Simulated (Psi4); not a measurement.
**SiH2F2 (SMILES F[SiH2]F): BLYP/aug-cc-pVDZ**

What is the vertical ionisation energy of SiH2F2 at BLYP/aug-cc-pVDZ? 

The results are computed with Psi4 1.11.

**1. The system as given**

SiH2F2 has 5 atoms, charge 0, and is taken as a singlet. As SMILES, `F[SiH2]F`. Geometry: relaxed at PBE0-D4/def2-TZVP.

Bond lengths: F1–Si2 1.586 Å, Si2–F3 1.586 Å, Si2–H4 1.474 Å, Si2–H5 1.474 Å. Angles: F1–Si2–F3 108.0°, F1–Si2–H4 108.5°, F1–Si2–H5 108.5°, F3–Si2–H4 108.5°, F3–Si2–H5 108.5°, H4–Si2–H5 114.6°.

**2. A single-point energy at BLYP/aug-cc-pVDZ**

The input, job.py:

```python
import psi4

psi4.set_memory(2200000000)
psi4.set_num_threads(1)
psi4.core.set_output_file('psi4.out', False)

m = psi4.geometry("""
F
Si 1 1.585591
F 2 1.5856 1 107.97573
H 2 1.474499 1 108.51585 3 117.43526
H 2 1.474495 4 114.61632 1 -121.45526
symmetry c1
no_reorient
no_com
""")

psi4.set_options({
    'basis': 'aug-cc-pVDZ',
    'reference': 'rks',
    'puream': True,
    'e_convergence': 1e-09,
    'd_convergence': 1e-08,
    'scf_type': 'pk',
    'dft_radial_points': 99,
    'dft_spherical_points': 590,
})

e_tot, wfn = psi4.energy('blyp', return_wfn=True)
psi4.oeprop(wfn, 'LOWDIN_CHARGES', 'QUADRUPOLE', 'MAYER_INDICES', title='BLYP')
print(f'blyp energy: {e_tot:.10f} Eh')
```

Launch:

```sh
$ python job.py
```

psi4.out:

```text
[...]
  Running in c1 symmetry.
[...]
  Nuclear repulsion =  118.741904054613244
[...]
  Multiplicity = 1
[...]
  Nalpha       = 17
  Nbeta        = 17
[...]
    Number of basis functions: 91
[...]
   @RKS iter   1:  -490.35674418040043   -2.51341e-01   6.58778e-03 ADIIS/DIIS
[...]
   @RKS iter  10:  -490.48422501574277   -3.87104e-11   5.88995e-09 DIIS
[...]
    Orbital Energies [Eh]
    ---------------------
    Doubly Occupied:
       1A    -65.591336     2A    -24.325705     3A    -24.325698
       4A     -5.150063     5A     -3.572181     6A     -3.569693
       7A     -3.566389     8A     -1.114279     9A     -1.096119
      10A     -0.526406    11A     -0.445413    12A     -0.426942
      13A     -0.421556    14A     -0.380830    15A     -0.371178
      16A     -0.368442    17A     -0.306671
[...]
  @RKS Final Energy:  -490.48422501574277
   => Energetics <=
    Nuclear Repulsion Energy =            118.7419040546132436
    One-Electron Energy =                -916.8333874232895369
    Two-Electron Energy =                 350.2333754676143371
    DFT Exchange-Correlation Energy =     -42.6261171146807882
    Empirical Dispersion Energy =           0.0000000000000000
    VV10 Nonlocal Energy =                  0.0000000000000000
    Total Energy =                       -490.4842250157427657
[...]
 Multipole Moments:
 ------------------------------------------------------------------------------------
     Multipole            Electronic (a.u.)      Nuclear  (a.u.)        Total (a.u.)
 ------------------------------------------------------------------------------------
 L = 1.  Multiply by 2.5417464519 to convert [e a0] to [Debye]
 Dipole X            :         -0.0000138            0.0000085           -0.0000052
 Dipole Y            :         -2.1645184            2.6346512            0.4701328
 Dipole Z            :         -1.5733313            1.9150363            0.3417050
 Magnitude           :                                                    0.5811946
 L = 2.  Multiply by 1.3450342976 to convert [e a0^2] to [Debye ang]
 Quadrupole XX       :        -28.4706661           10.9980146          -17.4726516
 Quadrupole XY       :         -0.0000166            0.0000093           -0.0000073
[...]
```

Standard output:

```text
blyp energy: -490.4842250157 Eh
```

Run time: 17 s. Hardware: 1 thread of Intel Xeon Platinum 8259CL at 2.50GHz (Skylake/Cascade Lake), shared host; peak memory 1.1 GiB.

**3. The doublet cation at the same level**

The input, calc.in:

```
memory 2200 MB

molecule m {
  1 2
  F
  Si 1 1.585591
  F 2 1.5856 1 107.97573
  H 2 1.474499 1 108.51585 3 117.43526
  H 2 1.474495 4 114.61632 1 -121.45526
  symmetry c1
}

set {
  basis                aug-cc-pVDZ
  reference            uks
  puream               true
  e_convergence        1e-09
  d_convergence        1e-08
  scf_type             pk
  dft_radial_points    99
  dft_spherical_points 590
  maxiter              100
}

energy_value, wavefunction = energy("blyp", return_wfn=True)
oeprop(wavefunction, "LOWDIN_CHARGES", "WIBERG_LOWDIN_INDICES", "MAYER_INDICES")
```

Launch:

```sh
$ psi4 -i calc.in -o calc.out -n 1
```

calc.out:

```text
[...]
  Running in c1 symmetry.
[...]
  Nuclear repulsion =  118.741904054613244
[...]
  Multiplicity = 2
[...]
  Nalpha       = 17
  Nbeta        = 16
[...]
    Number of basis functions: 91
[...]
   @UKS iter   1:  -489.96124073884334    1.44162e-01   5.42436e-03 ADIIS/DIIS
[...]
   @UKS iter  13:  -490.04075350757194   -3.92220e-12   4.06269e-09 DIIS
[...]
   @S^2 Observed:                7.553425571E-01
[...]
    Orbital Energies [Eh]
    ---------------------
    Alpha Occupied:
       1A    -65.898381     2A    -24.613236     3A    -24.613229
       4A     -5.455925     5A     -3.876390     6A     -3.875519
       7A     -3.874701     8A     -1.392438     9A     -1.374175
      10A     -0.819106    11A     -0.716369    12A     -0.713949
      13A     -0.709918    14A     -0.662472    15A     -0.652438
      16A     -0.637882    17A     -0.625866
    Alpha Virtual:
      18A     -0.275595    19A     -0.266532    20A     -0.238380
      21A     -0.184663    22A     -0.162539    23A     -0.135006
      24A     -0.108350    25A     -0.099881    26A     -0.094219
[...]
  @UKS Final Energy:  -490.04075350757194
   => Energetics <=
    Nuclear Repulsion Energy =            118.7419040546132436
    One-Electron Energy =                -907.0598282785065294
    Two-Electron Energy =                 340.5303683650977860
    DFT Exchange-Correlation Energy =     -42.2531976487763856
    Empirical Dispersion Energy =           0.0000000000000000
    VV10 Nonlocal Energy =                  0.0000000000000000
    Total Energy =                       -490.0407535075719352
[...]
 Multipole Moments:
 ------------------------------------------------------------------------------------
     Multipole            Electronic (a.u.)      Nuclear  (a.u.)        Total (a.u.)
 ------------------------------------------------------------------------------------
 L = 1.  Multiply by 2.5417464519 to convert [e a0] to [Debye]
 Dipole X            :         -0.0000021            0.0000085            0.0000064
 Dipole Y            :         -1.2422355            2.6346512            1.3924157
 Dipole Z            :         -0.9029432            1.9150363            1.0120931
 Magnitude           :                                                    1.7213814
[...]
```

Run time: 31 s. Hardware: 1 thread of Intel Xeon Platinum 8259CL at 2.50GHz (Skylake/Cascade Lake), shared host; peak memory 1.1 GiB.

**4. Summary of results**

Level: BLYP/aug-cc-pVDZ.

| quantity | value |
| --- | --- |
| singlet SiH2F2: total energy | -490.48423 Eh |
| singlet SiH2F2: dipole moment | 1.48 D |
| singlet SiH2F2: HOMO energy | -8.34 eV |
| singlet SiH2F2: LUMO energy | -0.79 eV |
| singlet SiH2F2: HOMO–LUMO gap | 7.55 eV |
| doublet cation: total energy | -490.04075 Eh |
| doublet cation: HOMO energy (highest over α and β) | -17.03 eV |
| doublet cation: LUMO energy (lowest over α and β) | -15.79 eV |
| doublet cation: ⟨S²⟩ | 0.755 |
| vertical ionisation energy (to the doublet cation) | 12.067 eV |

Removing an electron at fixed nuclei costs 12.07 eV (278 kcal/mol). The negative HOMO energy of the first species, 8.34 eV, lies 3.72 eV below that difference.
